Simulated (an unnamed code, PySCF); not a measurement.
Reaction (SMILES): O=CO + C (CH4) → C=O (CH2O) [formaldehyde] + CO (CH4O) [methanol]
Geometries: B3LYP-D3(BJ)/def2-TZVP minima from the unnamed code, one conformer each, not searched for the lowest.

Quantity: bond separation energy (enthalpy at 298 K, with B3LYP-D3(BJ) rigid-rotor harmonic-oscillator terms from PySCF), in kcal/mol. Valence correlation only, unless marked. No spin-orbit coupling. No relativistic terms. FCI takes restricted orbitals. Basis-set limits of correlation are two-point, X^-3; Hartree-Fock from the larger set.

From measured enthalpies of formation at 298 K: 34.3 kcal/mol (O=CO -90.5, G2/97 table; C (CH4) -17.8, ATcT 1.112; C=O (CH2O) -26.1, ATcT 1.112; CO (CH4O) -48.0, ATcT 1.112). It holds spin-orbit effects, and any other conformers, which the calculations lack, and core correlation, which the frozen-core levels lack. This is an older compilation, not checked against later work.

```json
[
 {"level": "BHLYP-D3(BJ)/def2-TZVPD", "program": "unnamed code + dftd3", "bond separation energy (kcal/mol)": "33.7", "error against measurement": "-0.6"},
 {"level": "TPSSh-D3(BJ)/def2-TZVPD", "program": "PySCF + dftd3", "bond separation energy (kcal/mol)": "34.1", "error against measurement": "-0.2"},
 {"level": "LC-wPBE-D4/def2-TZVPD", "program": "unnamed code + dftd4", "bond separation energy (kcal/mol)": "35.3", "error against measurement": "1.0"},
 {"level": "B2PLYP/def2-TZVPD", "program": "unnamed code", "bond separation energy (kcal/mol)": "34.5", "error against measurement": "0.2"},
 {"level": "PBE-QIDH/def2-TZVPD", "program": "unnamed code", "bond separation energy (kcal/mol)": "35.6", "error against measurement": "1.3"},
 {"level": "SCS-MP2/STO-3G", "program": "unnamed code", "bond separation energy (kcal/mol)": "27.6", "error against measurement": "-6.7"},
 {"level": "SCS-MP2/cc-pVDZ", "program": "unnamed code", "bond separation energy (kcal/mol)": "35.6", "error against measurement": "1.3"},
 {"level": "SCS-MP2/aug-cc-pVTZ", "program": "unnamed code", "bond separation energy (kcal/mol)": "32.9", "error against measurement": "-1.4"},
 {"level": "CCSD/6-31G", "program": "unnamed code", "bond separation energy (kcal/mol)": "30.4", "error against measurement": "-3.9"},
 {"level": "CCSD/cc-pVTZ", "program": "unnamed code", "bond separation energy (kcal/mol)": "33.7", "error against measurement": "-0.6"},
 {"level": "CCSD/CBS(cc-pVTZ,cc-pVQZ)", "program": "unnamed code", "bond separation energy (kcal/mol)": "33.3", "error against measurement": "-1.0"},
 {"level": "CCSD(T)/6-31G*", "program": "unnamed code", "bond separation energy (kcal/mol)": "35.9", "error against measurement": "1.6"},
 {"level": "CCSD(T)/aug-cc-pVTZ", "program": "unnamed code", "bond separation energy (kcal/mol)": "33.3", "error against measurement": "-1.0"},
 {"level": "FCI/STO-3G", "program": "unnamed code", "bond separation energy (kcal/mol)": "26.8", "error against measurement": "-7.5"},
 {"level": "CCSD(T)/CBS(cc-pVTZ,cc-pVQZ)", "program": "unnamed code", "bond separation energy (kcal/mol)": "34.0", "error against measurement": "-0.3"}
]
```
